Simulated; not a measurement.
Molecule: sum formula H₂BO₂ (charge 0, doublet). It need not be the lowest isomer of its formula. 
Structure (B3LYP-D3(BJ)/def2-TZVP minimum search):
```
B
O 1 1.3321
O 1 1.3616 2 126.94
H 3 0.9645 1 113.97 2 0.00
H 1 1.2061 2 112.69 3 -180.00
```
Charge 0, spin multiplicity 2.


Property: enthalpy of formation at 298 K (from the atomisation energy, B3LYP-D3(BJ)/def2-TZVP harmonic zero-point and thermal terms from the program, and the atoms' enthalpies of formation in the G2/97 table, which holds older values for B and Si; no spin-orbit terms, and no core term in the frozen-core levels), in kcal/mol. Valence correlation only, unless marked. Open shells are spin-unrestricted. No spin-orbit coupling. Non-relativistic. The coupled-cluster limit lacks core correlation, which all-electron functionals hold. CBS(X,Y): correlation extrapolated as X^-3; Hartree-Fock from the larger set (for Q and 5 zeta extrapolated as (X+1)exp(-9√X)).

```tsv
level	program	enthalpy of formation at 298 K (kcal/mol)	minus last row
HF/cc-pVDZ	unnamed code	43.7	133.3
B3LYP/def2-TZVPD	unnamed code	-92.7	-3.1
HSE06/def2-TZVPD	unnamed code	-91.7	-2.1
RI-MP2/cc-pVTZ	unnamed code	-89.4	0.2
CCSD/cc-pVQZ	unnamed code	-77.4	12.2
CCSD(T)/6-31G*	unnamed code	-50.8	38.8
CCSD(T)/CBS(cc-pVQZ,cc-pV5Z)	unnamed code	-89.6	0.0
```
